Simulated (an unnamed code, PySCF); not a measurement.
Data sheet of C2H5S (SMILES CC[S], multiplicity 2)

```json
[
 {"quantity": "dipole moment", "value": "1.81 D", "level": "B3LYP/def2-TZVPD, PySCF", "conditions": "[1]"},
 {"quantity": "dipole moment", "value": "1.81 D", "level": "CAM-B3LYP/def2-TZVPD, PySCF", "conditions": "[2]"},
 {"quantity": "dipole moment", "value": "1.87 D", "level": "PBE/def2-TZVPD, PySCF", "conditions": "[2]"},
 {"quantity": "mean static polarisability", "value": "48.9 bohr³", "level": "B3LYP/def2-TZVPD, PySCF", "conditions": "[1]"},
 {"quantity": "mean static polarisability", "value": "47.4 bohr³", "level": "CAM-B3LYP/def2-TZVPD, PySCF", "conditions": "[2]"},
 {"quantity": "mean static polarisability", "value": "50.0 bohr³", "level": "PBE/def2-TZVPD, PySCF", "conditions": "[2]"},
 {"quantity": "atomisation energy", "value": "679.1 kcal/mol", "level": "CCSD(T)/CBS(cc-pV(T+d)Z,cc-pV(Q+d)Z) + [CCSDT(Q) - CCSD(T)]/cc-pV(D+d)Z + core + X2C, the unnamed code", "conditions": "[3]"}
]
```

[1] gas phase, geometry PBE-D3(BJ)/def2-TZVP. [2] gas phase, geometry PBE0-D3(BJ)/def2-TZVP. [3] electronic, to ground-state atoms. No spin-orbit coupling.

Read each number with its level of theory.

The unnamed code is a first-principles code.
